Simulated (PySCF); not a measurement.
A side-by-side comparison of computed properties.

First species: C₄H₅FO.
Bonds: C1–C2 (double), C2–C3, C3–O4 (double), C2–C5, C5–F6. Hydrogens: H7, H8 on C1; H9 on C3; H10, H11 on C5.

Second species: C4H5FO.
SMILES with atom numbers: `[F:1][C@@H:2]1[CH:3]=[CH:4][O:5][CH2:6]1` (hydrogens: H7 on C2; H8 on C3; H9 on C4; H10, H11 on C6)

Cartesian coordinates in Å at the PBE0-D3(BJ)/def2-SVP level; atoms count from 1:
```
atom  x, y, z in Å
F1    -0.965   -1.263    1.259
C2    -0.267   -0.906    0.112
C3     1.059   -0.306    0.447
C4     0.966    1.015    0.239
O5    -0.193    1.435   -0.296
C6    -0.948    0.263   -0.598
H7    -0.224   -1.810   -0.516
H8     1.900   -0.838    0.887
H9     1.693    1.804    0.439
H10   -0.941    0.126   -1.691
H11   -1.982    0.394   -0.251
```

Levels: wB97X-D/def2-SVPD for dipole moment, HOMO energy, LUMO energy, HOMO–LUMO gap, static isotropic polarisability and electronic spatial extent ⟨r²⟩ about the centre of nuclear charge; TDDFT wB97X-D/def2-SVPD for lowest singlet excitation; TDA wB97X-D/def2-SVPD for lowest triplet excitation (Tamm–Dancoff); ΔSCF wB97X-D/def2-SVPD for vertical ionisation energy; PBE0-D3(BJ)/def2-SVP for rotational constant A and rotational constant C. Geometries: PBE0-D3(BJ)/def2-SVP. All species are isolated and taken at one optimised geometry, non-relativistic unless stated. Electronic properties by PySCF.

The conformers computed, where there is a choice (atom-mapped SMILES and torsion angles):
- `[CH2:1]=[C:2]([CH:3]=[O:4])[CH2:5][F:6]`: C1–C2–C3–O4 180°, C1–C2–C5–F6 0°

(1) Which has the higher T1 energy?

(2) Which of the two has the higher ⟨r²⟩, and by how much?

(3) Which has the higher static isotropic polarisability?

(4) Which has the higher dipole moment?

(5) Which has the higher rotational constant C?

(6) Which of the two has the higher S1 energy, and by how much?

(7) Which of the two has the higher rotational constant A, and by how much?

(8) Which has the higher HOMO–LUMO gap?

Answers

(1) The second: 4.18 eV against 3.41 eV, a difference of 0.77 eV.

(2) The first: 606 bohr² against 467 bohr², a difference of 139 bohr².

(3) The first: 54.1 au against 49.6 au, a difference of 4.5 au.

(4) The first: 2.21 D against 1.76 D, a difference of 0.45 D.

(5) The second: 2.775 GHz against 1.855 GHz, a difference of 0.920 GHz.

(6) The second: 6.37 eV against 3.91 eV, a difference of 2.46 eV.

(7) The second: 6.863 GHz against 6.507 GHz, a difference of 0.356 GHz.

(8) The second: 10.66 eV against 9.57 eV, a difference of 1.09 eV.

On the first: A dipole of 2.21 D is allowed in Cs, and pure rotational transitions are dipole-allowed. The polarisability is 8.01 Å³ as a volume (1 au = 0.148185 Å³), or 1.18 au for each of the 46 electrons.

On the second: The dipole equals about 5.9 × 10⁻³⁰ C·m (1 D = 3.33564 × 10⁻³⁰ C·m). The principal polarisabilities are 40.9, 52.3 and 55.7 au; their mean is the isotropic value.

Wall times with 11 atoms in the input: PBE0-D3(BJ)/def2-SVP geometry optimisation (2 runs), 17 to 47 s each; TDDFT wB97X-D/def2-SVPD (2 runs), 37 to 81 s each. They ran on one thread of Arm Neoverse V1 (where recorded). The times give a sense of scale, and aren't a controlled comparison. Some hosts were shared, so the times are rough.
